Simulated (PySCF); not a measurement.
A mixed set of molecules. Theory: PySCF, TDDFT CAM-B3LYP/def2-SVPD, vertical, gas phase, core orbitals frozen in the response. Geometries: PBE0-D3(BJ)/def2-SVP; one conformer of each isolated species. Triplets are in the Tamm–Dancoff approximation. Relativistic effects are left out although some hold elements past zinc.

Question: Rank by computed lowest singlet excitation energy, highest first.
A. `[N](C=O)([GeH3])[GeH3]`
B. `C#CC=C`
C. `C=C[Si](C)(C)C`
D. `C=CCCC[SiH3]`
E. `CCCCC`

Answer: E (8.74 eV), D (7.30 eV), C (6.59 eV), A (5.63 eV), B (5.41 eV).

```csv
SMILES,S1 (eV),gap (eV),first f ≥ 0.01 (nm),f (S1),α (au),S1 mainly
CCCCC,8.74,11.82,139,0.000,64.5,H→L (84%)
C=CCCC[SiH3],7.30,9.94,170,0.040,92.0,H→L+3 (50%)
C=C[Si](C)(C)C,6.59,9.89,173,0.004,87.9,H-1→L (94%)
O=C[N]([GeH3])[GeH3],5.63,9.72,180,0.000,83.8,H-1→L+3 (78%)
C#CC=C,5.41,8.52,219,0.000,49.9,H-1→L (94%)
```

H and L stand for HOMO and LUMO.

- `CCCCC`: Löwdin shares by element: HOMO carbon 49% or more, hydrogen 9% or more (atoms not listed hold the other 43%); LUMO carbon 44% or more (atoms not listed hold the other 56%).
- `C=CCCC[SiH3]`: Löwdin shares by element: HOMO carbon 82% or more (atoms not listed hold the other 18%); LUMO silicon 32%, carbon 19% or more, hydrogen 6% or more (atoms not listed hold the other 43%).
- `C=C[Si](C)(C)C`: Löwdin shares by element: HOMO carbon 80% or more (atoms not listed hold the other 20%); LUMO carbon 66% or more, silicon 6%, hydrogen 6% or more (atoms not listed hold the other 22%).
- `O=C[N]([GeH3])[GeH3]`: Löwdin shares by element: HOMO nitrogen 43%, oxygen 24%, carbon 8%, germanium 7% or more (atoms not listed hold the other 17%); LUMO germanium 57%, hydrogen 16% or more (atoms not listed hold the other 27%).
- `C#CC=C`: Löwdin shares by element: HOMO carbon 92%; LUMO carbon 84% (atoms not listed hold the other 16%).

Run times: 5 timed runs behind this (TDDFT CAM-B3LYP/def2-SVPD; inputs of 8 to 18 atoms) took 21 s to 2.4 min of wall time each (median 96 s), on one thread of various AMD EPYC and Intel Xeon processors (where recorded). Some hosts were shared with other jobs.
